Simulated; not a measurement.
Results of LDA (PAW) for chalcopyrite CdSnP2.

Run with plane-wave cutoff 520 eV, 8×8×8 k mesh, Fermi–Dirac smearing 0.01 eV, scalar-relativistic PAW data made under PBE.

On both sides of the equilibrium volume: at 23.885 Å³/atom the pressure is 1.48 GPa and the direct gap at Γ 0.445 eV; at 24.860 Å³/atom they are -1.32 GPa and 0.263 eV. The fitted bulk modulus is 69.8 GPa.

Task: Work out the volume deformation potential of this gap and its pressure coefficient, in two ways.

Result: a_V = dE_g/d ln V = (0.263 − 0.445)/ln(24.860/23.885) = -4.55 eV. Since dP = −B d ln V, dE_g/dP = −a_V/B = 65 meV/GPa. Straight from the pressures: (0.445 − 0.263)/(1.48 − (-1.32)) = 65 meV/GPa. At this level and over this range the gap at Γ widens under pressure.

Spin–orbit coupling is not included.

Note: the relaxation could not lower the start's symmetry, so the cell can be a saddle point above a distorted one.

The program is a quantum-chemistry and plane-wave code.
